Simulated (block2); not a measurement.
**C2H (SMILES [C]#C), step by step**

Aim: the energy (doublet C2H, DMRG-CASCI(9 orbitals)/pcseg-1), then a single-point energy (singlet C2H+, DMRG-CASCI(9 orbitals)/pcseg-1), then a single-point energy (doublet C2H, DMRG-CASCI(9 orbitals)/pcseg-1) of C2H. The job is set up through a Python script.

The calculation is run with block2 0.5.4.

## (1) The system as given

C2H: 3 atoms, total charge 0, spin state doublet. SMILES: `[C]#C`. The coordinates come from a PBE0-D4/def2-TZVP relaxation.

Bond lengths: C1–C2 1.200 Å, C2–H3 1.066 Å. Angles: C1–C2–H3 179.9°.

## (2) The energy at DMRG-CASCI(9 orbitals)/pcseg-1 (run 1)

File dmrg.py:

```python
import numpy as np
from pyscf import cc, gto, mcscf, scf
from pyblock2._pyscf.ao2mo import integrals as itg
from pyblock2.driver.core import DMRGDriver, SymmetryTypes

geom = """
C      0.615300     0.875800     0.435300
C     -0.023900    -0.034000    -0.016400
H     -0.591400    -0.841800    -0.418800
"""
mol = gto.M(
    atom=geom,
    basis="pcseg-1",
    spin=1,
    verbose=3,
)
print("nao: %d" % (mol.nao))
mf = scf.ROHF(mol)
mf.conv_tol = 1e-10
mf.max_cycle = 200
mf.kernel()
if not mf.converged:
    mf = mf.newton().run(mf.mo_coeff, mf.mo_occ)
print("SCF energy: %.10f" % (mf.e_tot))
occ_no, mo = mcscf.addons.make_natural_orbitals(cc.CCSD(mf.to_uhf(), frozen=2).run())
mf.mo_coeff = mo
ncas, n_elec, spin, ecore, h1e, g2e, orb_sym = itg.get_rhf_integrals(mf, ncore=2, ncas=9, pg_symm=False, g2e_symm=1)
drv = DMRGDriver(scratch="./tmp", symm_type=SymmetryTypes.SU2, stack_mem=1500 << 20, n_threads=1)
idx = drv.orbital_reordering(h1e, g2e, method="fiedler")
print("orbital order:", idx.tolist())
h1e = h1e[np.ix_(idx, idx)]
g2e = g2e[np.ix_(idx, idx, idx, idx)]
orb_sym = np.array(orb_sym)[idx]
drv.initialize_system(n_sites=ncas, n_elec=n_elec, spin=spin, orb_sym=orb_sym)
mpo = drv.get_qc_mpo(h1e=h1e, g2e=g2e, ecore=ecore, iprint=0)
mps = drv.get_random_mps(tag="GS", bond_dim=25, nroots=1)
bond_dims = [25] * 2 + [50] * 2 + [75] * 3 + [100] * 4
noises = [0.001] * 2 + [0.0001] * 2 + [0.0001] * 3 + [1e-05] * 4 + [0]
thrds = [1e-08] * 11
e = drv.dmrg(mpo, mps, n_sweeps=17, tol=1e-07, bond_dims=bond_dims, noises=noises, thrds=thrds, iprint=1)
ms, dws, es = drv.get_dmrg_results()
print("max discarded weight: %.3e" % (dws[-1]))
print(f"E(final): {e:.10f}")
dm1 = drv.get_1pdm(mps)
print("natural occupations:", np.round(np.linalg.eigvalsh(dm1)[::-1], 5).tolist())
c_act = mf.mo_coeff[:, 2:11][:, idx]
dm_ao = c_act @ dm1 @ c_act.T + 2 * mf.mo_coeff[:, :2] @ mf.mo_coeff[:, :2].T
print("dipole / D:", np.round(scf.hf.dip_moment(mol, dm_ao, verbose=0), 4).tolist())
print(f"largest bipartite entropy: {max(drv.get_bipartite_entanglement(mps)):.4f}")
csf, coef = drv.get_csf_coefficients(mps, cutoff=0.08, iprint=1)
print("leading coefficient squared: %.4f" % (np.max(np.abs(coef)) ** 2))
ci = mcscf.CASCI(mf, 9, (5, 4))
ci.fix_spin_(ss=0.75)
ci.fcisolver.conv_tol = 1e-10
ci.fcisolver.max_cycle = 200
ci.kernel()
print("exact diagonalisation: %.10f" % (ci.e_tot))
```

Run with:

```
python dmrg.py
```

What it wrote:

```text
nao: 33
converged SCF energy = -76.1146979867545
SCF energy: -76.1146979868
E(UCCSD) = -76.36245700113136  E_corr = -0.2477590143768456
orbital order: [3, 5, 8, 4, 1, 7, 0, 6, 2]

Sweep =    0 | Direction =  forward | Bond dimension =   25 | Noise =  1.00e-03 | Dav threshold =  1.00e-08
Time elapsed =      0.574 | E =     -76.2157560265 | DW = 2.36439e-04

Sweep =    1 | Direction = backward | Bond dimension =   25 | Noise =  1.00e-03 | Dav threshold =  1.00e-08
Time elapsed =      1.036 | E =     -76.2478011508 | DE = -3.20e-02 | DW = 1.43064e-04

Sweep =    2 | Direction =  forward | Bond dimension =   50 | Noise =  1.00e-04 | Dav threshold =  1.00e-08
Time elapsed =      1.715 | E =     -76.2495765053 | DE = -1.78e-03 | DW = 9.39149e-06

Sweep =    3 | Direction = backward | Bond dimension =   50 | Noise =  1.00e-04 | Dav threshold =  1.00e-08
Time elapsed =      2.597 | E =     -76.2496687654 | DE = -9.23e-05 | DW = 1.88660e-05

Sweep =    4 | Direction =  forward | Bond dimension =   75 | Noise =  1.00e-04 | Dav threshold =  1.00e-08
Time elapsed =      3.399 | E =     -76.2496932750 | DE = -2.45e-05 | DW = 3.35003e-06

Sweep =    5 | Direction = backward | Bond dimension =   75 | Noise =  1.00e-04 | Dav threshold =  1.00e-08
Time elapsed =      4.366 | E =     -76.2496990468 | DE = -5.77e-06 | DW = 2.64498e-06

Sweep =    6 | Direction =  forward | Bond dimension =   75 | Noise =  1.00e-04 | Dav threshold =  1.00e-08
Time elapsed =      5.264 | E =     -76.2496990465 | DE = 2.19e-10 | DW = 3.65920e-06

Sweep =    7 | Direction = backward | Bond dimension =  100 | Noise =  1.00e-05 | Dav threshold =  1.00e-08
Time elapsed =      6.602 | E =     -76.2496993766 | DE = -3.30e-07 | DW = 1.47446e-07

Sweep =    8 | Direction =  forward | Bond dimension =  100 | Noise =  1.00e-05 | Dav threshold =  1.00e-08
Time elapsed =      7.853 | E =     -76.2496993783 | DE = -1.70e-09 | DW = 2.76264e-07

Sweep =    9 | Direction = backward | Bond dimension =  100 | Noise =  1.00e-05 | Dav threshold =  1.00e-08
Time elapsed =      9.653 | E =     -76.2496993783 | DE = -4.03e-11 | DW = 1.46874e-07

Sweep =   10 | Direction =  forward | Bond dimension =  100 | Noise =  1.00e-05 | Dav threshold =  1.00e-08
Time elapsed =     10.915 | E =     -76.2496993783 | DE = 2.66e-11 | DW = 2.76223e-07

Sweep =   11 | Direction = backward | Bond dimension =  100 | Noise =  0.00e+00 | Dav threshold =  1.00e-08
Time elapsed =     12.370 | E =     -76.2496993783 | DE = 8.86e-12 | DW = 2.23346e-08

max discarded weight: 2.233e-08
E(final): -76.2496993783
natural occupations: [1.98279, 1.97697, 1.91954, 1.91954, 1.0033, 0.08111, 0.08111, 0.02338, 0.01224]
dipole / D: [-0.3601, -0.5125, -0.2551]
largest bipartite entropy: 0.3112
DTRIE T =      0.002
Number of CSF =          6 (cutoff =      0.08)
Sum of weights of included CSF =    0.954046532888229

CSF          0 200-20202  =    0.943550283836246
CSF          1 020-20202  =   -0.127885354012806
CSF          2 200-20220  =   -0.127885055877005
CSF          3 200+202--  =    0.108489529223289
CSF          4 +-0-202+-  =    0.103456676073488
CSF          5 -+0-20202  =   -0.092611455543348
leading coefficient squared: 0.8903
CASCI E = -76.2496993787326  E(CI) = -21.5324193236756  S^2 = 0.7500000
exact diagonalisation: -76.2496993787
```

It took 23 s on 1 thread of Intel Xeon at 2.50GHz (Skylake/Cascade Lake), shared host; peak memory 0.27 GiB.

## (3) The singlet cation: the energy at DMRG-CASCI(9 orbitals)/pcseg-1 (start occupation bias 0.3) (run 2)

File job.py:

```python
import numpy as np
from pyscf import cc, gto, mcscf, scf
from pyblock2._pyscf.ao2mo import integrals as itg
from pyblock2.driver.core import DMRGDriver, SymmetryTypes

geom = """
C      0.615300     0.875800     0.435300
C     -0.023900    -0.034000    -0.016400
H     -0.591400    -0.841800    -0.418800
"""
mol = gto.M(
    atom=geom,
    basis="pcseg-1",
    charge=1,
    spin=0,
    verbose=3,
)
print("nao                            = %d" % (mol.nao))
mf = scf.RHF(mol)
mf.conv_tol = 1e-10
mf.max_cycle = 200
mf.kernel()
if not mf.converged:
    mf = mf.newton().run(mf.mo_coeff, mf.mo_occ)
print("E(HF)                          = %.10f" % (mf.e_tot))
# CCSD natural orbitals
occ_no, mo = mcscf.addons.make_natural_orbitals(cc.CCSD(mf, frozen=2).run())
mf.mo_coeff = mo
ncas, n_elec, spin, ecore, h1e, g2e, orb_sym = itg.get_rhf_integrals(mf, ncore=2, ncas=9, pg_symm=False, g2e_symm=1)
driver = DMRGDriver(scratch="./tmp", symm_type=SymmetryTypes.SU2, stack_mem=1500 << 20, n_threads=1)
# order the orbitals along the chain
idx = driver.orbital_reordering(h1e, g2e, method="fiedler")
print("orbital order:", idx.tolist())
h1e = h1e[np.ix_(idx, idx)]
g2e = g2e[np.ix_(idx, idx, idx, idx)]
orb_sym = np.array(orb_sym)[idx]
driver.initialize_system(n_sites=ncas, n_elec=n_elec, spin=spin, orb_sym=orb_sym)
mpo = driver.get_qc_mpo(h1e=h1e, g2e=g2e, ecore=ecore, iprint=0)
occs = np.array([1.7] * 4 + [0.3] * 5)[idx]
ket = driver.get_random_mps(tag="GS", bond_dim=12, nroots=1, occs=occs)
bond_dims = [12] * 3 + [25] * 2 + [50] * 3 + [100] * 2
noises = [0.001] * 3 + [0.0001] * 2 + [0.0001] * 3 + [1e-05] * 2 + [0]
thrds = [1e-09] * 10
e = driver.dmrg(mpo, ket, n_sweeps=16, tol=1e-07, bond_dims=bond_dims, noises=noises, thrds=thrds, iprint=1)
ms, dws, es = driver.get_dmrg_results()
print("max discarded weight           = %.3e" % (dws[-1]))
print(f"final energy                   = {e:.10f}")
dm1 = driver.get_1pdm(ket)
print("NOONs                          =", np.round(np.linalg.eigvalsh(dm1)[::-1], 5).tolist())
c_act = mf.mo_coeff[:, 2:11][:, idx]
dm_ao = c_act @ dm1 @ c_act.T + 2 * mf.mo_coeff[:, :2] @ mf.mo_coeff[:, :2].T
print("dipole moment (debye)          =", np.round(scf.hf.dip_moment(mol, dm_ao, verbose=0), 4).tolist())
print(f"largest bipartite entropy      = {max(driver.get_bipartite_entanglement(ket)):.4f}")
csf, coef = driver.get_csf_coefficients(ket, cutoff=0.08, iprint=1)
print(f"c0^2                           = {np.max(np.abs(coef)) ** 2:.4f}")
# exact diagonalisation in the same space
ci = mcscf.CASCI(mf, 9, (4, 4))
ci.fix_spin_(ss=0)
ci.fcisolver.conv_tol = 1e-10
ci.fcisolver.max_cycle = 200
ci.kernel()
print(f"E(FCI)                         = {ci.e_tot:.10f}")
```

Run with:

```
python job.py
```

What it wrote:

```text
nao                            = 33
converged SCF energy = -75.5889635697575
E(HF)                          = -75.5889635698
E(CCSD) = -75.84201747541101  E_corr = -0.253053905653527
orbital order: [3, 6, 4, 0, 1, 7, 8, 5, 2]

Sweep =    0 | Direction =  forward | Bond dimension =   12 | Noise =  1.00e-03 | Dav threshold =  1.00e-09
Time elapsed =      0.448 | E =     -75.7389935148 | DW = 3.42614e-04

Sweep =    1 | Direction = backward | Bond dimension =   12 | Noise =  1.00e-03 | Dav threshold =  1.00e-09
Time elapsed =      0.933 | E =     -75.7535462306 | DE = -1.46e-02 | DW = 6.50139e-04

Sweep =    2 | Direction =  forward | Bond dimension =   12 | Noise =  1.00e-03 | Dav threshold =  1.00e-09
Time elapsed =      1.395 | E =     -75.7559669656 | DE = -2.42e-03 | DW = 9.76272e-04

Sweep =    3 | Direction = backward | Bond dimension =   25 | Noise =  1.00e-04 | Dav threshold =  1.00e-09
Time elapsed =      2.128 | E =     -75.7604487120 | DE = -4.48e-03 | DW = 9.09060e-05

Sweep =    4 | Direction =  forward | Bond dimension =   25 | Noise =  1.00e-04 | Dav threshold =  1.00e-09
Time elapsed =      2.695 | E =     -75.7620778421 | DE = -1.63e-03 | DW = 3.60280e-04

Sweep =    5 | Direction = backward | Bond dimension =   50 | Noise =  1.00e-04 | Dav threshold =  1.00e-09
Time elapsed =      3.526 | E =     -75.7628860338 | DE = -8.08e-04 | DW = 1.93021e-05

Sweep =    6 | Direction =  forward | Bond dimension =   50 | Noise =  1.00e-04 | Dav threshold =  1.00e-09
Time elapsed =      4.490 | E =     -75.7628860483 | DE = -1.45e-08 | DW = 2.49207e-05

Sweep =    7 | Direction = backward | Bond dimension =   50 | Noise =  1.00e-04 | Dav threshold =  1.00e-09
Time elapsed =      5.445 | E =     -75.7629360814 | DE = -5.00e-05 | DW = 1.99061e-05

Sweep =    8 | Direction =  forward | Bond dimension =  100 | Noise =  1.00e-05 | Dav threshold =  1.00e-09
Time elapsed =      6.929 | E =     -75.7629589023 | DE = -2.28e-05 | DW = 3.78698e-08

Sweep =    9 | Direction = backward | Bond dimension =  100 | Noise =  1.00e-05 | Dav threshold =  1.00e-09
Time elapsed =      8.885 | E =     -75.7629589025 | DE = -2.37e-10 | DW = 4.00131e-08

Sweep =   10 | Direction =  forward | Bond dimension =  100 | Noise =  0.00e+00 | Dav threshold =  1.00e-08
Time elapsed =     10.227 | E =     -75.7629589004 | DE = 2.10e-09 | DW = 5.51231e-17

max discarded weight           = 5.512e-17
final energy                   = -75.7629589004
NOONs                          = [1.98004, 1.9587, 1.75731, 1.75727, 0.38065, 0.06948, 0.06948, 0.01883, 0.00825]
dipole moment (debye)          = [1.3069, 1.8601, 0.9229]
largest bipartite entropy      = 0.6579
mps center changed (temporarily)
DTRIE T =      0.002
Number of CSF =          6 (cutoff =      0.08)
Sum of weights of included CSF =    0.932956991065824

CSF          0 200220002  =    0.860970766352326
CSF          1 202220000  =   -0.280627298565925
CSF          2 002220002  =   -0.280594767551693
CSF          3 +-02200+-  =   -0.115457874036170
CSF          4 020220002  =   -0.102154856488880
CSF          5 200220020  =   -0.102152292649257
c0^2                           = 0.7413
CASCI E = -75.7339950208023  E(CI) = -21.0175783897067  S^2 = 0.0000000
E(FCI)                         = -75.7339950208
```

It took 21 s on 1 thread of Intel Xeon at 2.50GHz (Skylake/Cascade Lake), shared host; peak memory 0.27 GiB.

## (4) The distorted shape: a single-point energy at DMRG-CASCI(9 orbitals)/pcseg-1 (start occupation bias 0.2) (run 4)

File dmrg.py:

```python
import numpy as np
from pyscf import cc, gto, mcscf, scf
from pyblock2._pyscf.ao2mo import integrals as itg
from pyblock2.driver.core import DMRGDriver, SymmetryTypes

mol = gto.M(atom="""
C      0.711198     1.012296     0.503068
C     -0.023900    -0.034000    -0.016400
H     -0.591400    -0.841800    -0.418800
""", basis="pcseg-1", spin=1, verbose=3)
print("nao                     : %d" % (mol.nao))
mf = scf.ROHF(mol)
mf.conv_tol = 1e-10
mf.max_cycle = 200
mf.kernel()
if not mf.converged:
    mf = mf.newton().run(mf.mo_coeff, mf.mo_occ)
print("E(SCF)                  : %.10f" % (mf.e_tot))
# CCSD natural orbitals
occ_no, mo = mcscf.addons.make_natural_orbitals(cc.CCSD(mf.to_uhf(), frozen=2).run())
mf.mo_coeff = mo
ncas, n_elec, spin, ecore, h1e, g2e, orb_sym = itg.get_rhf_integrals(mf, ncore=2, ncas=9, pg_symm=False, g2e_symm=1)
drv = DMRGDriver(scratch="./tmp", symm_type=SymmetryTypes.SU2, stack_mem=1500 << 20, n_threads=1)
# order the orbitals along the chain
idx = drv.orbital_reordering(h1e, g2e, method="fiedler")
print("orbital order:", idx.tolist())
h1e = h1e[np.ix_(idx, idx)]
g2e = g2e[np.ix_(idx, idx, idx, idx)]
orb_sym = np.array(orb_sym)[idx]
drv.initialize_system(n_sites=ncas, n_elec=n_elec, spin=spin, orb_sym=orb_sym)
mpo = drv.get_qc_mpo(h1e=h1e, g2e=g2e, ecore=ecore, iprint=1)
occs = np.array([1.8] * 4 + [1.0] * 1 + [0.2] * 4)[idx]
mps = drv.get_random_mps(tag="GS", bond_dim=75, nroots=1, occs=occs)
bond_dims = [75] * 2 + [100] * 4
noises = [0.0001] * 2 + [1e-05] * 4 + [0]
thrds = [1e-08] * 6
e = drv.dmrg(mpo, mps, n_sweeps=12, tol=1e-06, bond_dims=bond_dims, noises=noises, thrds=thrds, iprint=1)
ms, dws, es = drv.get_dmrg_results()
print("DW                      : %.3e" % (dws[-1]))
print(f"total energy            : {e:.10f}")
csf, coef = drv.get_csf_coefficients(mps, cutoff=0.08, iprint=1)
print(f"leading coefficient squared: {np.max(np.abs(coef)) ** 2:.4f}")
# FCI check
ci = mcscf.CASCI(mf, 9, (5, 4))
ci.fix_spin_(ss=0.75)
ci.fcisolver.conv_tol = 1e-10
ci.fcisolver.max_cycle = 200
ci.kernel()
print(f"exact diagonalisation   : {ci.e_tot:.10f}")
```

Run with:

```
python dmrg.py
```

What it wrote:

```text
nao                     : 33
converged SCF energy = -76.0976547180713
E(SCF)                  : -76.0976547181
E(UCCSD) = -76.33945426863528  E_corr = -0.2417995505639429
orbital order: [6, 4, 2, 0, 7, 1, 8, 5, 3]
integral symmetrize error =  0.0
integral cutoff error =  0.0
mpo terms =       4120

Build MPO | Nsites =     9 | Nterms =       4120 | Algorithm = FastBIP | Cutoff = 1.00e-20
 Site =     0 /     9 .. Mmpo =    14 DW = 0.00e+00 NNZ =       14 SPT = 0.0000 Tmvc = 0.001 T = 0.003
 Site =     1 /     9 .. Mmpo =    40 DW = 0.00e+00 NNZ =      161 SPT = 0.7125 Tmvc = 0.001 T = 0.004
 Site =     2 /     9 .. Mmpo =    62 DW = 0.00e+00 NNZ =      309 SPT = 0.8754 Tmvc = 0.001 T = 0.005
 Site =     3 /     9 .. Mmpo =    92 DW = 0.00e+00 NNZ =      499 SPT = 0.9125 Tmvc = 0.001 T = 0.006
 Site =     4 /     9 .. Mmpo =    92 DW = 0.00e+00 NNZ =     1947 SPT = 0.7700 Tmvc = 0.001 T = 0.008
 Site =     5 /     9 .. Mmpo =    62 DW = 0.00e+00 NNZ =      496 SPT = 0.9130 Tmvc = 0.001 T = 0.003
 Site =     6 /     9 .. Mmpo =    40 DW = 0.00e+00 NNZ =      307 SPT = 0.8762 Tmvc = 0.000 T = 0.002
 Site =     7 /     9 .. Mmpo =    14 DW = 0.00e+00 NNZ =      161 SPT = 0.7125 Tmvc = 0.000 T = 0.001
 Site =     8 /     9 .. Mmpo =     1 DW = 0.00e+00 NNZ =       14 SPT = 0.0000 Tmvc = 0.000 T = 0.000
Ttotal =      0.032 Tmvc-total = 0.007 MPO bond dimension =    92 MaxDW = 0.00e+00
NNZ =         3908 SIZE =        25980 SPT = 0.8496

Rank =     0 Ttotal =      0.033 MPO method = FastBipartite bond dimension =      92 NNZ =         3908 SIZE =        25980 SPT = 0.8496

Sweep =    0 | Direction =  forward | Bond dimension =   75 | Noise =  1.00e-04 | Dav threshold =  1.00e-08
Time elapsed =      1.125 | E =     -76.2113347860 | DW = 7.20355e-08

Sweep =    1 | Direction = backward | Bond dimension =   75 | Noise =  1.00e-04 | Dav threshold =  1.00e-08
Time elapsed =      2.359 | E =     -76.2186786036 | DE = -7.34e-03 | DW = 1.04604e-06

Sweep =    2 | Direction =  forward | Bond dimension =  100 | Noise =  1.00e-05 | Dav threshold =  1.00e-08
Time elapsed =      3.551 | E =     -76.2188510973 | DE = -1.72e-04 | DW = 8.55316e-08

Sweep =    3 | Direction = backward | Bond dimension =  100 | Noise =  1.00e-05 | Dav threshold =  1.00e-08
Time elapsed =      4.838 | E =     -76.2188566381 | DE = -5.54e-06 | DW = 1.00853e-07

Sweep =    4 | Direction =  forward | Bond dimension =  100 | Noise =  1.00e-05 | Dav threshold =  1.00e-08
Time elapsed =      6.068 | E =     -76.2188566384 | DE = -2.91e-10 | DW = 8.73613e-08

Sweep =    5 | Direction = backward | Bond dimension =  100 | Noise =  1.00e-05 | Dav threshold =  1.00e-08
Time elapsed =      7.297 | E =     -76.2188566382 | DE = 1.21e-10 | DW = 1.00532e-07

Sweep =    6 | Direction =  forward | Bond dimension =  100 | Noise =  0.00e+00 | Dav threshold =  1.00e-07
Time elapsed =      8.430 | E =     -76.2188566335 | DE = 4.73e-09 | DW = 1.20851e-08

DW                      : 1.209e-08
total energy            : -76.2188566335
mps center changed (temporarily)
DTRIE T =      0.002
Number of CSF =          4 (cutoff =      0.08)
Sum of weights of included CSF =    0.949239222404893

CSF          0 0-2202002  =    0.951484904661159
CSF          1 0-2202020  =   -0.150558679749034
CSF          2 -022020+-  =   -0.116788219175903
CSF          3 2-0202002  =   -0.087225537664077
leading coefficient squared: 0.9053
CASCI E = -76.2188566397546  E(CI) = -20.5115702335423  S^2 = 0.7500000
exact diagonalisation   : -76.2188566398
```

It took 23 s on 1 thread of Intel Xeon at 2.50GHz (Skylake/Cascade Lake), shared host; peak memory 0.27 GiB.

## (5) Results

| quantity | value |
| --- | --- |
| run 1, DMRG-CASCI(9 orbitals)/pcseg-1: total energy | -76.24970 Eh |
| run 1, DMRG-CASCI(9 orbitals)/pcseg-1: dipole moment (of the density that the program reports) | 0.68 D |
| singlet cation: total energy | -75.76296 Eh |
| distorted shape: total energy | -76.21886 Eh |
